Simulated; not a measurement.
Reaction (atomization): `C[C@@H](F)[C@@H](C)F` → 4 C• + 2 F• + 8 H•

Gas-phase electronic energies from the program, PBE0-D4/def2-TZVP geometries. CCSD(T)/CBS adds triple-zeta CCSD(T) − MP2 to the extrapolated MP2 energy (def2 sets, frozen cores). This one scheme is used for every species, atoms too. For atomizations the MP2-based limit and the directly extrapolated one differ by several kJ/mol either way, and by 10 to 25 for some Ge, Se and Sn compounds, so smaller differences from it don't rank the levels. DFT in def2-TZVPP. No spin–orbit coupling; open shells (•) take unrestricted orbitals. Spin–orbit coupling would lower the free atoms: a little for C, F. One conformer a species, not always the lowest.

Q: What is ΔE at CCSD(T)/CBS? (Estimate.)

A: the program gave: +5538.5 kJ/mol.

Q: What do these levels give: revPBE, PBE0, MP2/def2-TZVPP, HF/CBS(def2), MP2/CBS(def2), CCSD/CBS(def2)? (An estimate is asked.)

A: The calculation gave: revPBE 5441.6, PBE0 5550.8, MP2/def2-TZVPP 5503.4, HF/CBS(def2) 4120.3, MP2/CBS(def2) 5627.5, CCSD/CBS(def2) 5465.5 kJ/mol.

Largest T1 diagnostic among the species: 0.010.

From PBE to PBE0 (25 % exact exchange), in def2-TZVPP and without D4, ΔE moves by −93.6 kJ/mol: exact exchange takes away binding that semilocal exchange gives to molecules. Leaving LDA and LC-ωPBE aside and taking each functional with its dispersion term where it has one, the values, not all of them listed here, spread over 290.7 kJ/mol, from BHLYP-D4 to PBE-D4. LDA lies +730.0 kJ/mol from PBE without D4, its usual overbinding.

Wall times of runs on species here (14 atoms): PBE-D4/def2-TZVPP single point, 2.9 s; LC-wPBE/def2-TZVPP single point, 3 s; BHLYP-D4/def2-TZVPP single point, 3.4 s; PBE0-D4/def2-TZVP relaxation, 22 s; PBE0-D4/def2-TZVP vibrational analysis, 4 min; CCSD(T)/def2-TZVPP single point, 12 min. They ran on 4 threads of AMD EPYC 7R32. The hosts were shared, and the program was a development build.
